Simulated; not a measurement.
A calculation on HfO₂ (P2₁/c, No. 14) returned cohesive energy 8.18 eV/atom, band gap 3.97 eV.

Task: Which level of theory produced these numbers?
A. r²SCAN
B. r²SCAN+rVV10
C. PBE-D3(BJ)
D. PBEsol

Result: D, PBEsol

The others give: r²SCAN+rVV10 7.99 eV/atom, 4.59 eV; r²SCAN 7.82 eV/atom, 4.60 eV; PBE-D3(BJ) 7.90 eV/atom, 4.04 eV.

Unless a cell is named, each level is at its own relaxed cell (PBE-D3(BJ) 11.63, PBEsol 11.43, r²SCAN 11.54, r²SCAN+rVV10 11.42 Å³/atom).

Levels without +SOC have no spin–orbit coupling; where heavier elements are present it shifts gaps, mostly down, and can invert bands. Density-functional gaps are differences of (generalised) Kohn–Sham levels.

Caveats: the relaxation could not lower the start's symmetry, so the cell can be a saddle point above a distorted one (r²SCAN+rVV10, r²SCAN, PBE-D3(BJ), PBEsol). The program's density-functional and Hartree–Fock values are scalar-relativistic unless marked +SOC, with PAW data made under PBE.
